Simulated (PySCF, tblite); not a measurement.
# C₅H₇N: deprotonation, NMR shifts, part 2 of 4

tblite 0.8.0 and PySCF 2.14.0. Atoms count from 0. The steps go on from the part before.

## 11. Single point (C₅H₇N): wB97X-D3(BJ)/ma-def2-SVP in diethylether

Geometry: PBE0-D3(BJ)/ma-def2-SVP.

Job settings and geometry (Å):

```
{"job": {"kind": "sp", "xc": "wB97X", "basis": "ma-def2-SVP", "d3": "d3bj", "grid": 2, "solvent": "diethylether"}, "charge": 0, "multiplicity": 1}
C      2.303522     0.597504    -0.455429
N      1.693337    -0.478125    -0.155437
C      0.338846    -0.425487     0.092358
C     -0.546057    -1.386309     0.429434
C     -1.708104    -0.426599     0.480964
C     -0.692842     0.690429     0.092582
H      1.801877     1.580706    -0.529152
H      3.382272     0.565549    -0.654087
H     -0.450880    -2.461048     0.600768
H     -2.505463    -0.602706    -0.260211
H     -2.178330    -0.298864     1.470255
H     -0.882511     1.171516    -0.881069
H     -0.553867     1.475343     0.854169
```

What it wrote:

```text
final grid: 104640 points
cycle   1  E = -249.3617269286  dE = -4.705e-04  |g| = 2.002e-02  |ddm| = 3.049e-01
cycle   2  E = -249.3617493593  dE = -2.243e-05  |g| = 2.049e-02  |ddm| = 7.228e-02
cycle   3  E = -249.3618423285  dE = -9.297e-05  |g| = 2.285e-03  |ddm| = 2.427e-02
cycle   4  E = -249.3618457191  dE = -3.391e-06  |g| = 9.420e-04  |ddm| = 1.524e-02
cycle   5  E = -249.3618461983  dE = -4.792e-07  |g| = 2.770e-04  |ddm| = 4.334e-03
cycle   6  E = -249.3618462395  dE = -4.114e-08  |g| = 1.207e-04  |ddm| = 8.525e-04
cycle   7  E = -249.3618462455  dE = -6.005e-09  |g| = 3.074e-05  |ddm| = 3.804e-04
converged SCF energy = -249.3618462455
```

Wall time 9.9 s (1 thread of AMD EPYC 7R43, shared host); peak memory 0.7 GiB.

## 12. Single point (C5H6N−, [CH2-]/N=C1/C=CC1, multiplicity 1): wB97X-D3(BJ)/ma-def2-SVP in diethylether

Geometry: PBE0-D3(BJ)/ma-def2-SVP.

Job settings and geometry (Å):

```
{"job": {"kind": "sp", "xc": "wB97X", "basis": "ma-def2-SVP", "d3": "d3bj", "grid": 2, "solvent": "diethylether"}, "charge": -1, "multiplicity": 1}
C      2.399892     0.627142    -0.582924
N      1.676965    -0.405532    -0.205039
C      0.406299    -0.372733     0.130195
C     -0.546155    -1.351551     0.560356
C     -1.590452    -0.454873     0.680048
C     -0.693638     0.703537     0.232598
H      1.991880     1.652966    -0.656294
H      3.455684     0.475982    -0.838449
H     -0.463586    -2.433453     0.731231
H     -2.639495    -0.523002     0.971896
H     -0.972483     1.186827    -0.723879
H     -0.514190     1.493433     0.987588
```

What it wrote:

```text
final grid: 99264 points
cycle   1  E = -248.7979669798  dE = -1.268e-03  |g| = 2.830e-02  |ddm| = 5.987e-01
cycle   2  E = -248.7980942932  dE = -1.273e-04  |g| = 2.413e-02  |ddm| = 1.229e-01
cycle   3  E = -248.7982453547  dE = -1.511e-04  |g| = 4.508e-03  |ddm| = 3.846e-02
cycle   4  E = -248.7982580671  dE = -1.271e-05  |g| = 2.218e-03  |ddm| = 2.309e-02
cycle   5  E = -248.7982631667  dE = -5.100e-06  |g| = 7.376e-04  |ddm| = 1.438e-02
cycle   6  E = -248.7982642211  dE = -1.054e-06  |g| = 4.370e-04  |ddm| = 5.739e-03
cycle   7  E = -248.7982645021  dE = -2.810e-07  |g| = 1.887e-04  |ddm| = 3.154e-03
cycle   8  E = -248.7982645622  dE = -6.014e-08  |g| = 6.106e-05  |ddm| = 1.887e-03
cycle   9  E = -248.7982645673  dE = -5.080e-09  |g| = 3.272e-05  |ddm| = 4.491e-04
converged SCF energy = -248.7982645673
```

Run time: 10 s. Hardware: 1 thread of AMD EPYC 7R43, shared host; peak memory 0.66 GiB.

## 13. Optimising the geometry with GFN2-xTB

This step treats C5H6N−, `C=NC1=CC[CH-]1`.

Job settings and geometry (Å):

```
{"job": {"kind": "relax", "xc": "GFN2-xTB", "basis": "xTB"}, "charge": -1, "multiplicity": 1}
C      2.319800     0.591400    -0.460700
N      1.682600    -0.469500    -0.178500
C      0.356300    -0.433100     0.095500
C     -0.548600    -1.371700     0.408800
C     -1.711300    -0.430400     0.492300
C     -0.703800     0.688700     0.083800
H      1.802300     1.586500    -0.540200
H      3.393700     0.574600    -0.649100
H     -0.441900    -2.467900     0.599500
H     -2.514800    -0.605400    -0.254900
H     -2.185200    -0.302800     1.463400
H     -0.562300     1.468600     0.854000
```

What it wrote:

```text
step      E/eV     max force
  0    -454.68103    3.088
  1    -454.83411    0.750
  2    -454.85705    0.611
  3    -454.87948    0.482
  4    -454.90777    0.473
  5    -454.93632    0.779
  6    -454.98620    0.912
  7    -455.02008    0.533
  8    -455.05019    0.499
  9    -455.07127    0.383
 10    -455.08881    0.378
 11    -455.10209    0.285
 12    -455.11180    0.353
 13    -455.11921    0.282
 14    -455.12499    0.298
 15    -455.12967    0.133
 16    -455.13216    0.126
 17    -455.13517    0.136
 18    -455.13785    0.147
 19    -455.14092    0.152
 20    -455.14397    0.171
 21    -455.14766    0.183
 22    -455.15211    0.226
 23    -455.15667    0.211
 24    -455.16077    0.170
 25    -455.16497    0.185
 26    -455.16923    0.201
 27    -455.17393    0.246
 28    -455.17830    0.176
 29    -455.18117    0.115
 30    -455.18221    0.094
 31    -455.18301    0.084
 32    -455.18339    0.059
 33    -455.18373    0.033
 34    -455.18384    0.026
 35    -455.18394    0.024
 36    -455.18402    0.030
 37    -455.18411    0.033
 38    -455.18421    0.029
 39    -455.18431    0.032
 40    -455.18443    0.033
 41    -455.18457    0.041
 42    -455.18474    0.038
 43    -455.18490    0.032
 44    -455.18504    0.026
 45    -455.18515    0.024
 46    -455.18524    0.025
 47    -455.18533    0.025
 48    -455.18542    0.026
 49    -455.18550    0.023
 50    -455.18554    0.015
 51    -455.18556    0.010
```

Along the way: (not every step is listed)

```
step  energy from step 0 (eV)  largest force (eV/Å)
   0                   0.0000                3.0881
   1                  -0.1531                0.7499
   2                  -0.1760                0.6114
   3                  -0.1984                0.4822
   4                  -0.2267                0.4728
   5                  -0.2553                0.7792
   6                  -0.3052                0.9123
   7                  -0.3390                0.5334
   8                  -0.3692                0.4993
  11                  -0.4211                0.2846
  14                  -0.4440                0.2977
  17                  -0.4541                0.1360
  20                  -0.4629                0.1707
  23                  -0.4756                0.2108
  26                  -0.4882                0.2012
  29                  -0.5001                0.1147
  32                  -0.5024                0.0591
  35                  -0.5029                0.0244
  38                  -0.5032                0.0291
  41                  -0.5035                0.0409
  44                  -0.5040                0.0256
  46                  -0.5042                0.0255
  47                  -0.5043                0.0255
  48                  -0.5044                0.0257
  49                  -0.5045                0.0231
  50                  -0.5045                0.0147
  51                  -0.5045                0.0099
```

Close pairs (by a distance rule), those that changed most:

```
  bond  before (Å)  after (Å)  change (Å)
 C2–C5       1.543      1.424      -0.119
 C2–C3       1.341      1.416      +0.075
 C4–C5       1.560      1.524      -0.036
 C0–H6       1.124      1.098      -0.027
 C3–C4       1.498      1.523      +0.025
 C3–H8       1.118      1.096      -0.022
 C4–H9       1.111      1.099      -0.012
C4–H10       1.088      1.099      +0.011
```

The next job starts from the end point, and lists it.

## 14. Infrared spectrum with GFN2-xTB

Job settings and geometry (Å):

```
{"job": {"kind": "ir", "xc": "GFN2-xTB", "basis": "xTB"}, "charge": -1, "multiplicity": 1}
C      2.312593     0.582379    -0.500371
N      1.703469    -0.310153     0.167377
C      0.356256    -0.351604     0.286768
C     -0.517586    -1.428488     0.572119
C     -1.690442    -0.456962     0.564448
C     -0.671641     0.633737     0.256637
H      1.826633     1.373531    -1.085884
H      3.399706     0.578827    -0.501930
H     -0.534983    -2.383326     0.034486
H     -2.439687    -0.639451    -0.218693
H     -2.222179    -0.346164     1.519901
H     -0.635430     1.576696     0.819302
```

What it wrote:

```text
mode    cm-1     km/mol
  1     156.6      3.34
  2     190.5      7.56
  3     253.6      2.66
  4     391.3     72.87
  5     469.9    131.40
  6     589.0     85.93
  7     693.8     15.80
  8     716.1      4.63
  9     756.1     27.07
 10     827.3     12.71
 11     887.5     49.26
 12     964.6      0.44
 13     993.1      2.53
 14    1020.0      1.56
 15    1056.5      1.71
 16    1127.0      3.26
 17    1154.2      8.79
 18    1183.8      8.62
 19    1206.8     56.23
 20    1327.5     55.61
 21    1414.6      5.22
 22    1461.9     29.90
 23    1490.0    121.58
 24    1612.6     99.86
 25    2791.0    224.78
 26    2815.1    404.74
 27    2817.4     14.20
 28    2836.2    525.33
 29    2870.7    368.61
 30    2960.1    168.82
ZPE 233.480  H(298)-E 251.569  G(298)-E 157.323 kJ/mol  S 316.10 J/(mol K)
```

Which atoms move in the most intense modes:

```
cm⁻¹  km/mol                       atoms
 470   131.4           H11 32 %, H8 32 %
1490   121.6  C2 27 %, H9 22 %, H10 22 %
1613    99.9            C0 52 %, N1 43 %
2791   224.8                    H11 80 %
2815   404.7   H6 39 %, H8 32 %, H9 13 %
2836   525.3  H10 35 %, H8 30 %, H9 21 %
2871   368.6           H9 49 %, H10 43 %
2960   168.8                     H7 92 %
```

## 15. Optimising the geometry at PBE0-D3(BJ)/ma-def2-SVP

This step treats C₅H₆N−, `C=NC1=CC[CH-]1`.

The job, as its differences from that of step 14:

```diff
@@ -1,2 +1,2 @@
-{"job": {"kind": "ir", "xc": "GFN2-xTB", "basis": "xTB"}, "charge": -1, "multiplicity": 1}
+{"job": {"xc": "PBE0", "basis": "ma-def2-SVP", "d3": "d3bj", "grid": 1, "kind": "geom"}, "charge": -1, "multiplicity": 1}
 C      2.312593     0.582379    -0.500371
```

What it wrote:

```text
step   0  E = -248.30886934  max force = 0.021289
step   1  E = -248.31205376  max force = 0.002897
step   2  E = -248.31216370  max force = 0.000801
step   3  E = -248.31218481  max force = 0.000397
step   4  E = -248.31219419  max force = 0.000274
optimisation converged
```

Wall time 41 s (1 thread of AMD EPYC 7R43, shared host); peak memory 0.55 GiB.

Relaxation path:

```
step  energy from step 0 (eV)  largest force component (eV/Å)
   0                   0.0000                          1.0947
   1                  -0.0867                          0.1490
   2                  -0.0896                          0.0412
   3                  -0.0902                          0.0204
   4                  -0.0905                          0.0141
```

Close pairs (by a distance rule), those that changed most:

```
  bond  before (Å)  after (Å)  change (Å)
 N1–C2       1.353      1.392      +0.039
 C0–H7       1.087      1.102      +0.014
 C4–C5       1.524      1.538      +0.014
 C4–H9       1.099      1.110      +0.010
C4–H10       1.099      1.109      +0.010
 C2–C3       1.416      1.406      -0.010
 C0–H6       1.098      1.107      +0.010
 C2–C5       1.424      1.432      +0.008
```

The final coordinates are the input of the step that follows.

```
                         at the end point                 value
  point group (found at 0.08 Å tolerance)                    C1
rotational constants (GHz, main isotopes)  11.059, 2.705, 2.246
```

## 16. Single point (C₅H₆N−, C=NC1=CC[CH-]1, multiplicity 1): wB97X-D3(BJ)/ma-def2-SVP

Geometry: PBE0-D3(BJ)/ma-def2-SVP.

Job settings and geometry (Å):

```
{"job": {"kind": "sp", "xc": "wB97X", "basis": "ma-def2-SVP", "d3": "d3bj", "grid": 2}, "charge": -1, "multiplicity": 1}
C      2.284883     0.624590    -0.407564
N      1.744010    -0.372092     0.172183
C      0.357892    -0.388668     0.299770
C     -0.531601    -1.457389     0.506391
C     -1.679396    -0.450881     0.474876
C     -0.628721     0.647127     0.236489
H      1.683939     1.438382    -0.858231
H      3.382975     0.680871    -0.474962
H     -0.497025    -2.476381     0.089661
H     -2.406564    -0.603601    -0.349112
H     -2.249576    -0.352024     1.421400
H     -0.578674     1.581128     0.824544
```

What it wrote:

```text
coarse grid: 10216 points
cycle   1  E = -248.5941082520  dE =  1.068e+00  |g| = 5.013e-01  |ddm| = 5.627e+00
cycle   2  E = -248.6165004864  dE = -2.239e-02  |g| = 5.138e-01  |ddm| = 2.406e+00
cycle   3  E = -248.6817932774  dE = -6.529e-02  |g| = 5.173e-02  |ddm| = 9.511e-01
cycle   4  E = -248.6825174617  dE = -7.242e-04  |g| = 4.042e-02  |ddm| = 3.975e-01
cycle   5  E = -248.6829328922  dE = -4.154e-04  |g| = 8.226e-03  |ddm| = 4.734e-01
cycle   6  E = -248.6829679611  dE = -3.507e-05  |g| = 3.641e-03  |ddm| = 4.251e-01
cycle   7  E = -248.6829757192  dE = -7.758e-06  |g| = 1.138e-03  |ddm| = 2.958e-01
final grid: 99264 points
cycle   8  E = -248.7081308920  dE = -1.193e-05  |g| = 1.513e-03  |ddm| = 1.356e-01
cycle   9  E = -248.7081317254  dE = -8.333e-07  |g| = 1.117e-03  |ddm| = 8.822e-02
cycle  10  E = -248.7081321003  dE = -3.749e-07  |g| = 2.901e-04  |ddm| = 3.344e-02
cycle  11  E = -248.7081322043  dE = -1.040e-07  |g| = 2.079e-04  |ddm| = 4.272e-02
cycle  12  E = -248.7081322416  dE = -3.731e-08  |g| = 6.714e-05  |ddm| = 2.434e-02
cycle  13  E = -248.7081322551  dE = -1.348e-08  |g| = 3.981e-05  |ddm| = 2.299e-02
cycle  14  E = -248.7081322565  dE = -1.414e-09  |g| = 6.524e-06  |ddm| = 6.692e-03
converged SCF energy = -248.7081322565
```

Wall time 9.7 s (1 thread of AMD EPYC 7R43, shared host); peak memory 0.57 GiB.

## 17. Single point (C5H6N radical): wB97X-D3(BJ)/ma-def2-SVP

Geometry: PBE0-D3(BJ)/ma-def2-SVP, that of another charge or spin state.

The job, as its differences from that of step 16:

```diff
@@ -1,2 +1,2 @@
-{"job": {"kind": "sp", "xc": "wB97X", "basis": "ma-def2-SVP", "d3": "d3bj", "grid": 2}, "charge": -1, "multiplicity": 1}
+{"job": {"kind": "sp", "xc": "wB97X", "basis": "ma-def2-SVP", "d3": "d3bj", "grid": 2}, "charge": 0, "multiplicity": 2}
 C      2.284883     0.624590    -0.407564
```

What it wrote:

```text
final grid: 99264 points
cycle   1  E = -248.6531529372  dE = -3.086e-02  |g| = 1.983e-01  |ddm| = 1.338e+00
cycle   2  E = -248.6630830247  dE = -9.930e-03  |g| = 1.499e-01  |ddm| = 8.274e-01
cycle   3  E = -248.6753589659  dE = -1.228e-02  |g| = 1.642e-02  |ddm| = 2.674e-01
cycle   4  E = -248.6758851610  dE = -5.262e-04  |g| = 1.066e-02  |ddm| = 7.889e-02
cycle   5  E = -248.6762964388  dE = -4.113e-04  |g| = 5.720e-03  |ddm| = 7.029e-02
cycle   6  E = -248.6764055051  dE = -1.091e-04  |g| = 3.736e-03  |ddm| = 2.507e-02
cycle   7  E = -248.6764479222  dE = -4.242e-05  |g| = 1.806e-03  |ddm| = 1.771e-02
cycle   8  E = -248.6764630188  dE = -1.510e-05  |g| = 1.155e-03  |ddm| = 1.143e-02
cycle   9  E = -248.6764697351  dE = -6.716e-06  |g| = 7.006e-04  |ddm| = 6.300e-03
cycle  10  E = -248.6764721879  dE = -2.453e-06  |g| = 3.405e-04  |ddm| = 4.106e-03
cycle  11  E = -248.6764727052  dE = -5.172e-07  |g| = 1.357e-04  |ddm| = 2.278e-03
cycle  12  E = -248.6764727512  dE = -4.605e-08  |g| = 5.900e-05  |ddm| = 7.427e-04
cycle  13  E = -248.6764727590  dE = -7.734e-09  |g| = 2.392e-05  |ddm| = 2.825e-04
converged SCF energy = -248.6764727590
```

Run time: 19 s. Hardware: 1 thread of AMD EPYC 7R43, shared host; peak memory 0.6 GiB.

## 18. Single point (C₅H₆N−, C=NC1=CC[CH-]1, multiplicity 1): wB97X-D3(BJ)/ma-def2-SVP in diethylether

Geometry: PBE0-D3(BJ)/ma-def2-SVP.

The job, as its differences from that of step 17:

```diff
@@ -1,2 +1,2 @@
-{"job": {"kind": "sp", "xc": "wB97X", "basis": "ma-def2-SVP", "d3": "d3bj", "grid": 2}, "charge": 0, "multiplicity": 2}
+{"job": {"kind": "sp", "xc": "wB97X", "basis": "ma-def2-SVP", "d3": "d3bj", "grid": 2, "solvent": "diethylether"}, "charge": -1, "multiplicity": 1}
 C      2.284883     0.624590    -0.407564
```

What it wrote:

```text
final grid: 99264 points
cycle   1  E = -248.7783928176  dE = -1.697e-03  |g| = 3.713e-02  |ddm| = 2.608e+00
cycle   2  E = -248.7785378904  dE = -1.451e-04  |g| = 3.437e-02  |ddm| = 6.375e-01
cycle   3  E = -248.7788383168  dE = -3.004e-04  |g| = 5.631e-03  |ddm| = 9.347e-02
cycle   4  E = -248.7788572956  dE = -1.898e-05  |g| = 2.889e-03  |ddm| = 1.133e-01
cycle   5  E = -248.7788632401  dE = -5.944e-06  |g| = 8.114e-04  |ddm| = 4.479e-02
cycle   6  E = -248.7788640816  dE = -8.416e-07  |g| = 3.321e-04  |ddm| = 1.529e-02
cycle   7  E = -248.7788642127  dE = -1.310e-07  |g| = 8.696e-05  |ddm| = 1.420e-02
cycle   8  E = -248.7788642273  dE = -1.463e-08  |g| = 3.244e-05  |ddm| = 6.965e-03
cycle   9  E = -248.7788642301  dE = -2.747e-09  |g| = 1.370e-05  |ddm| = 2.515e-03
converged SCF energy = -248.7788642301
```

It took 10 s on 1 thread of AMD EPYC 7R43, shared host; peak memory 0.66 GiB.

## 19. Relaxing the molecule with GFN2-xTB

This step treats C₅H₆N−, `[CH-]=NC1=CCC1`.

Job settings and geometry (Å):

```
{"job": {"kind": "relax", "xc": "GFN2-xTB", "basis": "xTB"}, "charge": -1, "multiplicity": 1}
C      2.319800     0.591400    -0.460700
N      1.682600    -0.469500    -0.178500
C      0.356300    -0.433100     0.095500
C     -0.548600    -1.371700     0.408800
C     -1.711300    -0.430400     0.492300
C     -0.703800     0.688700     0.083800
H      3.382700     0.571400    -0.665100
H     -0.439400    -2.452000     0.605800
H     -2.496500    -0.609500    -0.261400
H     -2.187700    -0.301500     1.475600
H     -0.889400     1.167500    -0.887900
H     -0.562300     1.468600     0.854000
```

What it wrote:

```text
step      E/eV     max force
  0    -454.20080    6.059
  1    -454.52773    3.070
  2    -454.64875    1.360
  3    -454.69225    0.961
  4    -454.71022    0.582
  5    -454.72841    0.343
  6    -454.73643    0.217
  7    -454.73914    0.108
  8    -454.74030    0.092
  9    -454.74124    0.084
 10    -454.74163    0.065
 11    -454.74187    0.062
 12    -454.74214    0.077
 13    -454.74257    0.103
 14    -454.74340    0.145
 15    -454.74556    0.311
 16    -454.74593    0.860
 17    -454.75419    0.437
 18    -454.77468    0.339
 19    -454.85788    0.886
 20    -454.75501    3.271
 21    -454.88439    0.991
 22    -454.85838    1.542
 23    -454.89962    0.702
 24    -454.91053    0.648
 25    -454.95993    1.067
 26    -454.98380    0.379
 27    -455.00869    0.271
 28    -455.02590    0.315
 29    -455.03125    0.201
 30    -455.03450    0.158
 31    -455.03903    0.161
 32    -455.04312    0.180
 33    -455.04855    0.178
 34    -455.05441    0.208
 35    -455.06104    0.256
 36    -455.06803    0.262
 37    -455.07534    0.228
 38    -455.08177    0.195
 39    -455.08618    0.458
 40    -455.09069    0.212
 41    -455.09351    0.143
 42    -455.09540    0.138
 43    -455.09696    0.125
 44    -455.09886    0.119
 45    -455.10023    0.085
 46    -455.10102    0.068
 47    -455.10145    0.055
 48    -455.10173    0.046
 49    -455.10190    0.036
 50    -455.10203    0.038
 51    -455.10217    0.040
 52    -455.10233    0.047
 53    -455.10250    0.036
 54    -455.10262    0.026
 55    -455.10269    0.024
 56    -455.10273    0.017
 57    -455.10275    0.012
 58    -455.10277    0.010
 59    -455.10277    0.008
```

The steps of the relaxation: (not every step is listed)

```
step  energy from step 0 (eV)  largest force (eV/Å)
   0                   0.0000                6.0590
   1                  -0.3269                3.0695
   2                  -0.4479                1.3605
   3                  -0.4914                0.9606
   4                  -0.5094                0.5821
   5                  -0.5276                0.3429
   6                  -0.5356                0.2165
   7                  -0.5383                0.1077
   8                  -0.5395                0.0919
  12                  -0.5413                0.0775
  16                  -0.5451                0.8603
  20                  -0.5542                3.2710
  24                  -0.7097                0.6477
  28                  -0.8251                0.3154
  32                  -0.8423                0.1802
  36                  -0.8672                0.2617
  40                  -0.8899                0.2117
  44                  -0.8981                0.1193
  48                  -0.9009                0.0462
  52                  -0.9015                0.0467
  54                  -0.9018                0.0263
  55                  -0.9019                0.0245
  56                  -0.9019                0.0173
  57                  -0.9019                0.0116
  58                  -0.9020                0.0103
  59                  -0.9020                0.0081
```

Close pairs (by a distance rule), those that changed most:

```
  bond  before (Å)  after (Å)  change (Å)
 C0–H6       1.083      1.155      +0.073
 N1–C2       1.355      1.307      -0.048
 C2–C3       1.341      1.375      +0.034
 C3–H7       1.104      1.077      -0.026
 C0–N1       1.269      1.288      +0.019
 C4–C5       1.560      1.544      -0.017
 C2–C5       1.543      1.528      -0.016
C5–H11       1.105      1.095      -0.010
```

The end geometry stands in the next job.

(Part 2 of 4 ends here.)
